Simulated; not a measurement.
# singlet OH−: levels of theory compared

We compute a comparison of 6 runs (HF/cc-pVDZ, SVWN5/3-21G, B2PLYP/cc-pVDZ, PBE0/cc-pVDZ, wB97M-V/cc-pVDZ, CCSD(T)/3-21G) of singlet OH−. 

The results are computed with an electronic-structure code.

62 further runs of the same task are left out: 62 set aside as unsound or not needed.

## (1) The structure to begin with

OH− has 2 atoms, charge -1, and is taken as a singlet. As SMILES of the parent species, `[OH]`. The shape is that of a GFN2-xTB optimisation. That shape belongs to the parent species and isn't relaxed for this state.

Bond lengths: O1–H2 0.963 Å.

## (2) A single-point energy at HF/cc-pVDZ (run 1)

Input file job.yaml:

```yaml
crystal:
  periodic: [false, false, false]
  atoms:
    - {symbol: O, position_ang: [0.411770, -0.131830, 0.212430]}
    - {symbol: H, position_ang: [-0.411770, 0.131830, -0.212430]}
basis:
  gaussian:
    orbitals: cc-pVDZ
total_charge: -1
hamiltonian:
  xc: hf
accuracy: high
```

The run is started by

```
$ dft run job.yaml --threads 1 --pin off --max-ram 2610MiB --events-out events.jsonl --progress --plain --runs-dir runs
```

What it wrote:

```text
Warning: RAYON_NUM_THREADS=1 ignored (pool sized by the plan → 1); use --threads N
Functional definition: HF
  name "HF"
  exchange = exact_x
  correlation = 0
305 factors; integrals over basis functions are off by at most 1.6e-9 eV
mean field evaluation 1: about -2049.4581 eV, gradient 1.3e1 eV
mean field evaluation 2: about -2049.4582 eV, gradient 1.3e1 eV
mean field evaluation 4: about -2049.8522 eV, gradient 1.4e0 eV
mean field evaluation 8: about -2049.8570 eV, gradient 4.7e-5 eV
mean field -2049.85701540 eV, -75.3308558730 hartree, gradient 1.4e-8 eV, S^2 0.000000; 0 other end points of the search recorded, 0 dependent functions left out
reference -2049.85701540 eV, -75.3308558730 hartree; 5, 5 occupied and 14, 14 virtual orbitals, 305 factors
Total energy: -2049.85701540 eV, -75.3308558730 hartree
```

Run time: 0.06 s. Hardware: 1 thread of Arm Neoverse V2, shared host.

## (3) The energy at SVWN5/3-21G (run 2)

Input file molecule.yaml:

```yaml
crystal:
  periodic: [false, false, false]
  atoms:
    - {symbol: O, position_ang: [0.411770, -0.131830, 0.212430]}
    - {symbol: H, position_ang: [-0.411770, 0.131830, -0.212430]}
basis:
  gaussian:
    orbitals: 3-21G.json
total_charge: -1
hamiltonian:
  xc: {name: SVWN5}
accuracy: high
```

The basis set 3-21G is read from a file made from the Basis Set Exchange's data (not shown).

The run is started by

```
$ dft run molecule.yaml --threads 1 --pin off --max-ram 2610MiB --events-out events.jsonl --progress --plain --runs-dir runs
```

What it wrote:

```text
Warning: RAYON_NUM_THREADS=1 ignored (pool sized by the plan → 1); use --threads N
Functional definition: SVWN5
  name "SVWN5"
  exchange = slater_x
  correlation = vwn5_c
150 factors; integrals over basis functions are off by at most 5.2e-9 eV
mean field evaluation 1: about -2031.6880 eV, gradient 1.7e1 eV
mean field evaluation 2: about -2031.4352 eV, gradient 2.1e1 eV
mean field evaluation 4: about -2032.0924 eV, gradient 1.7e-1 eV
mean field evaluation 8: about -2032.0861 eV, gradient 1.7e-3 eV
mean field evaluation 16: about -2032.0861 eV, gradient 4.4e-9 eV
mean field -2032.08608906 eV, -74.6777863754 hartree, gradient 4.4e-9 eV, S^2 0.000000; 0 other end points of the search recorded, 0 dependent functions left out
reference -2032.08608989 eV, -74.6777864061 hartree; 5, 5 occupied and 6, 6 virtual orbitals, 150 factors
Total energy: -2032.08608989 eV, -74.6777864061 hartree
```

Wall time 0.16 s (1 thread of Arm Neoverse V2, shared host).

## (4) The energy at B2PLYP/cc-pVDZ (run 3)

Input file job.yaml:

```yaml
basis:
  gaussian: {orbitals: cc-pVDZ}
crystal:
  periodic: [false, false, false]
  atoms:
    - {symbol: O, position_ang: [0.411770, -0.131830, 0.212430]}
    - {symbol: H, position_ang: [-0.411770, 0.131830, -0.212430]}
total_charge: -1
hamiltonian: {xc: {name: B2PLYP}}
correlation: {frozen_orbitals: {H: 0, O: 1}}
accuracy: high
```

The run is started by

```
$ dft run job.yaml --threads 1 --pin off --max-ram 2610MiB --events-out events.jsonl --progress --plain --runs-dir runs
```

What it wrote, cut to the lines that bear on the results:

```text
Warning: RAYON_NUM_THREADS=1 ignored (pool sized by the plan → 1); use --threads N
Functional definition: B2PLYP
  name "B2PLYP"
[...]
305 factors; integrals over basis functions are off by at most 1.6e-9 eV
[...]
mean field -2056.92194061 eV, -75.5904870857 hartree, gradient 2.4e-9 eV, S^2 0.000000; 0 other end points of the search recorded, 0 dependent functions left out
1 core orbitals not correlated: weight in the atoms' cores, before any rotation towards them, 1.000 or more for the frozen orbitals, at most 0.000 for the correlated occupied ones
reference -2056.92195350 eV, -75.5904875595 hartree; 4, 4 occupied and 14, 14 virtual orbitals, 305 factors
second order -6.28248957 eV of doubles, -0.00000000 eV of singles
Total energy: -2058.61822569 eV, -75.6528244125 hartree
```

Run time: 0.38 s. Hardware: 1 thread of Arm Neoverse V2, shared host.

Runs 4 to 5 aren't shown in full; the table further down has their settings and results.

## (5) A single-point energy at CCSD(T)/3-21G (run 6)

Input file input.yaml:

```yaml
basis:
  gaussian: {orbitals: 3-21G.json}
crystal:
  periodic: [false, false, false]
  atoms:
    - {symbol: O, position_ang: [0.411770, -0.131830, 0.212430]}
    - {symbol: H, position_ang: [-0.411770, 0.131830, -0.212430]}
total_charge: -1
correlation: {method: ccsd_t, frozen_orbitals: {H: 0, O: 1}}
accuracy: high
scf: {omitted_lower_state_checks: [cluster_reference, increment]}
```

The basis set 3-21G is read from a file made from the Basis Set Exchange's data (not shown).

The run is started by

```
$ dft run input.yaml --threads 1 --pin off --max-ram 2610MiB --events-out events.jsonl --progress --plain --runs-dir runs
```

What it wrote:

```text
Warning: RAYON_NUM_THREADS=1 ignored (pool sized by the plan → 1); use --threads N
[... 11 lines left out ...]
1 core orbitals not correlated: weight in the atoms' cores, before any rotation towards them, 1.000 or more for the frozen orbitals, at most 0.000 for the correlated occupied ones
[... 19 lines left out ...]
Total energy: -2040.34729868 eV, -74.9813802295 hartree
Checks for a lower state left out: cluster_reference, increment
```

Wall time 0.1 s (1 thread of Arm Neoverse V2, shared host).

## (6) Overview of the runs

| run | level | frozen core orbitals | energy (Eh) | wall time |
| --- | --- | --- | --- | --- |
| 1 | HF/cc-pVDZ | – | -75.330856 | 0.06 s |
| 2 | SVWN5/3-21G | – | -74.677786 | 0.16 s |
| 3 | B2PLYP/cc-pVDZ | 1 | -75.652824 | 0.38 s |
| 4 | PBE0/cc-pVDZ | – | -75.639288 | 0.26 s |
| 5 | wB97M-V/cc-pVDZ | – | -75.692539 | 2.4 s |
| 6 | CCSD(T)/3-21G | 1 | -74.981380 | 0.1 s |

## (7) Outcome

```
                                         quantity         value
                              run 6: total energy  -74.98138 Eh
run 6: correlation energy (1 core orbital frozen)    -115.5 mEh
                            run 6: (T) correction     -1.05 mEh
                             run 6: T1 diagnostic         0.004
```

What this shows: Totals of different functionals can't be ranked against each other. All runs together took 3.4 s, the longest 2.4 s.
